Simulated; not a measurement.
A first try at the energy of protonation at one site of C₂H₅N, SMILES C=CN, using the program through its Python package.

The cells in order, each with its output:

```python
import dft as az
import numpy as np
```

```python
geometry_ang = [
    ("C", [-0.9109, 0.3921, -0.539]),
    ("C", [0.1445, 0.3684, 0.1875]),
    ("N", [0.7091, -0.7665, 0.639]),
    ("H", [-1.4259, -0.4436, -0.8523]),
    ("H", [-1.3557, 1.389, -0.8821]),
    ("H", [0.6644, 1.2989, 0.4847]),
    ("H", [0.4745, -1.6126, 0.176]),
    ("H", [1.7921, -0.6828, 0.7304]),
]
system = az.Crystal.molecule()
for symbol, xyz in geometry_ang:
    system = system.atom(symbol, xyz)
```

```python
calculation = (
    system.calculation()
    .basis(gaussian="cc-pVDZ")
    .correlation("MP2")
)
symbols = [site.symbol for site in system.cartesian_sites]
start = np.array([site.position_ang for site in system.cartesian_sites], dtype=float)
r = calculation.relax(force_tolerance=0.01, max_steps=30).report
end = np.array(r["positions_ang"])
```

    Traceback (most recent call last):
      File "<cell 3>", line 8, in <module>
        r = calculation.relax(force_tolerance=0.01, max_steps=30).report
            ^^^^^^^^^^^^^^^^^^^^^^^^^^^^^^^^^^^^^^^^^^^^^^^^^^^^^^^^^^^^
    AttributeError: 'Calculation' object has no attribute 'report'

Why does it end like this?

The fault: the calculation is never run. The change:

```diff
--- before
+++ after
@@
 start = np.array([site.position_ang for site in system.cartesian_sites], dtype=float)
-r = calculation.relax(force_tolerance=0.01, max_steps=30).report
+r = calculation.relax(force_tolerance=0.01, max_steps=100).run().report
 end = np.array(r["positions_ang"])
```

Notebook, run cell by cell (the value of a cell's last expression is shown):

(earlier cells as before)

```python
calculation = (
    system.calculation()
    .basis(gaussian="cc-pVDZ")
    .correlation("MP2")
)
symbols = [site.symbol for site in system.cartesian_sites]
start = np.array([site.position_ang for site in system.cartesian_sites], dtype=float)
r = calculation.relax(force_tolerance=0.01, max_steps=100).run().report
end = np.array(r["positions_ang"])
```

```python
# start the new hydrogen opposite the existing bonds
away = sum((end[2] - end[j]) / np.linalg.norm(end[2] - end[j]) for j in [1, 6, 7]) + np.array([0.15, 0.1, -0.2])
proton = end[2] + 1.0 * away / np.linalg.norm(away)
acid = az.Crystal.molecule()
for symbol, place in zip(symbols, end):
    acid = acid.atom(symbol, place.tolist())
acid = acid.atom("H", proton.tolist())
protonated = (
    acid.calculation()
    .basis(gaussian="cc-pVDZ")
    .correlation("MP2")
    .charge(1)
    .relax(force_tolerance=0.01, max_steps=80)
)
after = protonated.run().report
xyz = np.array(after["positions_ang"])
reach = np.linalg.norm(xyz[:-1] - xyz[-1], axis=1)
print(f"base {r['free_energy_ev']:.5f} eV, protonated {after['free_energy_ev']:.5f} eV")
print(f"the proton ends {reach.min():.3f} A from {symbols[reach.argmin()]}{reach.argmin()}")
print(f"electronic proton affinity {96.485332 * (r['free_energy_ev'] - after['free_energy_ev']):.1f} kJ/mol")
```

    base -3633.32115 eV, protonated -3642.75270 eV
    the proton ends 1.033 A from N2
    electronic proton affinity 910.0 kJ/mol

Total energies depend on the basis set; only differences at equal settings carry meaning. The proton is put on one chosen atom, which needn't be the most basic site, so the molecule's proton affinity can be higher; the ends are stationary points, not checked by frequencies, and zero-point and thermal terms count only where printed. Timing: 24 s on 1 thread of Arm Neoverse V1, on a shared host, peak memory 0.21 GiB.
